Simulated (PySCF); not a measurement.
How the functional moves excitation energies

C₅H₇F.
Geometry (PBE0-D3(BJ)/def2-SVP, Å), atoms numbered from 1 in this order:
```xyz
13
C5H7F angstrom
F      1.1207    1.7927   -0.6540
C      0.9906    0.7920    0.2755
C      1.0960   -0.6512   -0.2661
C     -0.2959   -0.9194    0.2947
C     -1.2703    0.0154   -0.3362
C     -0.4102    0.5253    0.7772
H      1.7036    0.9927    1.0910
H      1.9016   -1.2256    0.2116
H      1.1960   -0.7297   -1.3601
H     -0.6056   -1.8251    0.8201
H     -1.1083    0.3732   -1.3590
H     -2.3189   -0.1354   -0.0686
H     -0.8339    0.9155    1.7055
```

Linear-response calculations in the def2-SVPD basis (PySCF; singlets by full response, triplets Tamm–Dancoff, core orbitals frozen in the response; HF means time-dependent Hartree–Fock). 'Strongest' is the level of largest summed f among the singlets computed (10 roots, of which the last may lack a degenerate partner); it can jump between rows when another state enters that window. S1 is the lowest singlet of each run and needn't be the same state throughout; f(S1) is that of one state. Isolated species at its PBE0-D3(BJ)/def2-SVP geometry, gas phase.

```csv
functional,kind,S1 (eV),f(S1),strongest (eV),T1 (eV),HOMO (eV),gap (eV),"ionisation energy, ΔSCF (eV)"
LDA,LDA,6.80,0.001,7.53,6.69,-6.74,6.76,9.90
B3LYP,"global hybrid, 20% exact exchange",7.17,0.001,8.75,7.04,-7.67,8.16,10.01
PBE0,"global hybrid, 25% exact exchange",7.42,0.001,9.02,7.26,-7.88,8.67,10.00
BHandHLYP,"global hybrid, 50% exact exchange",7.82,0.001,9.50,7.65,-9.06,10.33,10.04
CAM-B3LYP,range-separated hybrid,7.61,0.002,9.25,7.45,-9.27,10.70,10.13
wB97X-D,range-separated hybrid,7.88,0.002,9.49,7.71,-9.75,12.19,10.05
LC-wPBE,range-separated hybrid,8.32,0.003,9.82,7.83,-10.63,13.12,10.24
HF,Hartree–Fock,8.62,0.002,10.48,7.94,-10.83,13.59,not settled
```

Question: What does PBE (GGA) give?

Answer: S1 (eV) 6.71, f(S1) 0.001, strongest (eV) 7.43, T1 (eV) 6.58, HOMO (eV) -6.60, gap (eV) 6.67, ionisation energy, ΔSCF (eV) 9.73. S1 runs from 6.71 eV (PBE) to 8.62 eV (HF), a spread of 1.91 eV, while the orbital gap spreads over 6.9 eV. Along PBE (0%), B3LYP (20%), PBE0 (25%), BHandHLYP (50%), HF (100%) S1 rises with the share of exact exchange. −ε(HOMO) comes closest to its own ΔSCF ionisation energy with wB97X-D (-0.31 eV) and misses most with LDA (-3.16 eV). 'Not settled' means that the ion's SCF failed to converge or may have ended in another state than the lowest.

Without π bonds the low states are Rydberg-like; a valence basis with one diffuse set may place them up to an eV too high.

Timing: 9 timed runs behind this (inputs of 13 atoms) took 34 s to 4.4 min of wall time each (median 2.6 min), on one thread of Arm Neoverse N1. For example: TDDFT HF/def2-SVPD, 34 s; TDDFT LDA/def2-SVPD, 2.1 min; TDDFT wB97X-D/def2-SVPD, 2.6 min; TDDFT PBE/def2-SVPD, 3 min; TDDFT LC-wPBE/def2-SVPD, 3.3 min; TDDFT B3LYP/def2-SVPD, 4.4 min. The times give a sense of scale, and aren't a controlled comparison. The hosts were shared with other jobs, which can slow a run.
